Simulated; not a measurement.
## Reading a saddle point

A first-order saddle point of BH5O, singlet, PBE0-D4/def2-TZVP, with one imaginary mode of 1340i cm⁻¹:

```json
{"atom": "B1", "x (Å)": "-0.3122", "y (Å)": "0.3205", "z (Å)": "-0.2937"}
{"atom": "O2", "x (Å)": "0.7824", "y (Å)": "-0.8029", "z (Å)": "-0.1255"}
{"atom": "H3", "x (Å)": "-1.0497", "y (Å)": "0.0898", "z (Å)": "-1.2029"}
{"atom": "H4", "x (Å)": "0.1044", "y (Å)": "1.4274", "z (Å)": "-0.1098"}
{"atom": "H5", "x (Å)": "-0.1432", "y (Å)": "-0.6130", "z (Å)": "0.7100"}
{"atom": "H6", "x (Å)": "-0.9741", "y (Å)": "-0.0151", "z (Å)": "0.8144"}
{"atom": "H7", "x (Å)": "1.5925", "y (Å)": "-0.4066", "z (Å)": "0.2075"}
```

Computed with an electronic-structure code (basis: def2-TZVPP and def2-QZVPP); correlated methods freeze the cores. Extrapolation: Hartree–Fock as exp(−7.88 √X), correlation as X^−2.97.

(1) Which contacts change along the imaginary mode, and what lies on either side? (Judge from chemistry; the calculation decides.)

(2) Which side is lower, and how far does the saddle lie above each? (Judge from chemistry; the value comes from the calculation.)

T1 diagnostic: at most 0.015.

## Answers

(1) The calculation gives: The step is BH₃O ([BH2][OH]) + H₂ → BH₃ + H₂O (still joined by a long B–O bond), with the molecules in contact on both sides. Shortening one way: B1–H6, O2–H5; lengthening the same way: B1–O2, H5–H6.
| pair | one side (Å) | saddle (Å) | other side (Å) |
| --- | --- | --- | --- |
| B1–H6 | 3.11 | 1.33 | 1.20 |
| O2–H5 | 3.41 | 1.26 | 0.96 |
| B1–O2 | 1.35 | 1.58 | 1.69 |
| H5–H6 | 0.75 | 1.03 | 2.50 |

(2) Computed: The side with B1–O2, H5–H6 short is lower by 16.17 kcal/mol; the saddle lies 40.65 kcal/mol above it and 24.48 kcal/mol above the other (CCSD(T) at an estimated basis limit (MP2 extrapolated from triple and quadruple zeta, plus CCSD(T) − MP2 in triple zeta); electronic energies).

Labels in which every atom is bracketed show which atoms are joined, not bond orders.

For scale, one of the runs: CCSD(T)/def2-TZVPP, 132 basis functions, launched by `dft run in.yaml --threads 2 --pin off --events-out ev --progress --plain --max-ram 4352MiB`. The run took 5.5 s on 2 CPU threads of an Arm Neoverse V2 (shared host), with 0.68 GiB of host memory at its peak.
